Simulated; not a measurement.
We consider CaCO₃ (R-3c, No. 167), described by PBE-D3(BJ) (PAW).

From the output:

```
Relaxation: its limit of steps is 80 (relax.max_steps)
Crystal: 10 atoms, lattice volume = 118.616 Å³
Basis set: ecut = 520 eV, 3225 PW (Γ), exchange–correlation on 96×96×96 points (8 copies of the dense FFT grid, shifted against one another)
Bands: 42, of which v1, the nominal top of the filled ones, is band 32 counted from 1 (31 counted from 0)
Symmetry: 12 space group operations
Space group: R-3c (ITA 167), of the structure as read, at distance tolerance 4.9e-5 Å
k-points: 65 of 512
Functional: x = pbe(κ = 0.804, μ = 0.2195149727645171), c = pbe(β = 0.06672455060314922)
SCF iter   1: F=—  HF=-7549.484953 eV  |F-HF|=—  |Δ(HF+E_count)|=         —  Δρ=1.51e-3  dr2=3.88e-4
SCF iter   2: F=—  HF=-7549.487718 eV  |F-HF|=—  |Δ(HF+E_count)|=   2.76e-3  Δρ=8.16e-4  dr2=1.18e-4
  ...
SCF 1 converged in 6 iterations: F = -7549.488778 eV  dr2 = 1.69e-8
Crystal: 10 atoms, lattice volume = 118.616 Å³
Basis set: ecut = 520 eV, 3237 PW (Γ), exchange–correlation on 96×96×96 points (8 copies of the dense FFT grid, shifted against one another)
Initial density: handed on by an earlier stage of this run
  ...
SCF 3 converged in 5 iterations: F = -7549.534410 eV  dr2 = 4.77e-8
Crystal: 10 atoms, lattice volume = 118.616 Å³
SCF 4 converged in 4 iterations: F = -7549.534415 eV  dr2 = 4.81e-9
Crystal: 10 atoms, lattice volume = 118.616 Å³
SCF iter   4: F=—  HF=-7549.534469 eV  |F-HF|=—  |Δ(HF+E_count)|=   2.68e-9  Δρ=3.12e-7  dr2=5.49e-11
SCF iter   5: F=-7549.534469 eV  HF=-7549.534469 eV  |F-HF|=2.18e-10  |Δ(HF+E_count)|=  2.71e-10  Δρ=1.22e-7  dr2=9.61e-12
SCF 5 converged in 5 iterations: F = -7549.534469 eV  dr2 = 9.61e-12
SCF converged after 5 iterations
Free energy (F): -7549.534469 eV
Internal energy: -7549.534469 eV  (E = F + TS)
E sigma→0 (E₀):  -7549.534469 eV
Fermi energy:    7.619061 eV
--- Forces (eV/Å), atoms counted from 1 ---
  atom   1  Ca     0.00000000    -0.00000000    -0.00000000
  atom   2  Ca     0.00000000     0.00000000     0.00000000
  atom   3  C      0.00000000    -0.00000000    -0.00000000
  atom   4  C      0.00000000     0.00000000     0.00000000
  atom   5  O      0.00000000     0.00031561     0.00000000
  atom   6  O     -0.00006709    -0.00015780     0.00026496
  atom   7  O      0.00006709    -0.00015780    -0.00026496
  atom   8  O      0.00000000    -0.00031561    -0.00000000
  atom   9  O      0.00006709     0.00015780    -0.00026496
  atom  10  O     -0.00006709     0.00015780     0.00026496
--- Stress (GPa, compression-positive) ---
        3.335601       0.000000      -0.000866
        0.000000       3.339020      -0.000000
       -0.000866      -0.000000       3.338801
  P = ⅓ Tr σ = 3.3378 GPa (33.378 kbar)
```

Write an input file that could have produced this run (the log leaves some choices open).

Several could match; the one computed here: 
Input:
```yaml
crystal:
  lattice:
    - [5.7594606828, -2.4773958993, -0.0172014073]
    - [5.7594606828, 2.4773958993, -0.0172014073]
    - [4.7062479161, 0.0, 4.1425118272]
  atoms:
    - { symbol: Ca, position: [0.0, 0.0, 0.0] }
    - { symbol: Ca, position: [0.5, 0.5, 0.5] }
    - { symbol: C, position: [0.25, 0.25, 0.25] }
    - { symbol: C, position: [0.75, 0.75, 0.75] }
    - { symbol: O, position: [0.9923860991, 0.5076139009, 0.25] }
    - { symbol: O, position: [0.25, 0.9923860991, 0.5076139009] }
    - { symbol: O, position: [0.5076139009, 0.25, 0.9923860991] }
    - { symbol: O, position: [0.0076139009, 0.4923860991, 0.75] }
    - { symbol: O, position: [0.75, 0.0076139009, 0.4923860991] }
    - { symbol: O, position: [0.4923860991, 0.75, 0.0076139009] }
basis:
  ecutwfc: 520
  ecutrho_ratio: 4
  xc_grid: 2
kpoints:
  mp_grid: { grid: [8, 8, 8] }
hamiltonian:
  xc: pbe
  dispersion: d3bj
  pseudopotentials: { kind: paw }
scf:
  occupations: { method: fermi_dirac, width: 0.01 }
output:
  forces: true
  stress: true
  eigenvalues: true
relax:
  f_tol: 0.004
  escape_saddle: false
  max_steps: 80
  cell: { stress_tol: 0.02, fix: [volume] }
```

The cell is one volume of an energy–volume scan, off the minimum.
